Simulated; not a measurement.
# Which isomer of CH3OSi gives these data?

These gas-phase data were calculated for one isomer of CH3OSi at PBE0-D3(BJ)/pcseg-1 (harmonic, unscaled wavenumbers; equilibrium rotational constants with average atomic masses):

```
rotational constants            : 35.61, 7.194, 5.985 GHz
all wavenumbers above 1500 cm⁻¹ : 3274, 3161, 2266
dipole moment                   : 4.44 D (PBE0/def2-TZVPD)
```

Candidates:

(1) `C[Si]=O`, a doublet
(2) `[CH2][SiH]=O`, a doublet

**Question.** Assign the data to one candidate and say why.

**Answer.** Candidate (2). The band at 2266 cm⁻¹ lies where the Si–H stretch is expected; (1) has no mode between 2000 and 2380 cm⁻¹.

The same quantities for all candidates:

|  | rotational constants (GHz) | wavenumbers above 1500 cm⁻¹ | dipole (D) | E above the lowest, PBE0-D3(BJ)/pcseg-1 (kcal/mol) |
| --- | --- | --- | --- | --- |
| (1) | 37.27, 6.688, 5.882 | 3201, 3175, 3062 | 4.23 | 0.0 |
| (2) | 35.61, 7.194, 5.985 | 3274, 3161, 2266 | 4.44 | 17.9 |

Each candidate is one conformer. Open shells are spin-unrestricted. Programs: an electronic-structure code.

Cost: 6 timed runs behind this (inputs of 6 atoms) needed 6.9 to 71 s of wall time each (median 44 s), on one thread of Intel Xeon Platinum 8259CL (Skylake/Cascade Lake). The hosts were shared, so the times are rough. The program was a development build.
